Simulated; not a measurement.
The cluster C₄. The state is a singlet with charge 0. Geometry PBE-D4/def2-TZVP; atoms count from 1.

| atom | x (Å) | y (Å) | z (Å) |
| --- | --- | --- | --- |
| C1 | 0.016 | 0.741 | 0.134 |
| C2 | -0.017 | -0.741 | -0.134 |
| C3 | 0.073 | 0.220 | -1.224 |
| C4 | -0.073 | -0.220 | 1.224 |

The restricted singlet is unstable: a solution with broken spin symmetry lies lower. The structure comes from a short search, and lower isomers may exist.

Estimate the Mulliken populations from the PBE0/def2-TZVP orbitals of the program.


```json
{"atom": "C1", "charge (e)": "0.02"}
{"atom": "C2", "charge (e)": "0.02"}
{"atom": "C3", "charge (e)": "-0.02"}
{"atom": "C4", "charge (e)": "-0.02"}
```
Mulliken values depend strongly on the basis.

And the Mayer bond orders between heavy atoms (over 0.3)?

C1–C2 1.06 (1.51 Å); C1–C3 1.04 (1.46 Å); C1–C4 1.04 (1.46 Å); C2–C3 1.04 (1.46 Å); C2–C4 1.04 (1.46 Å).
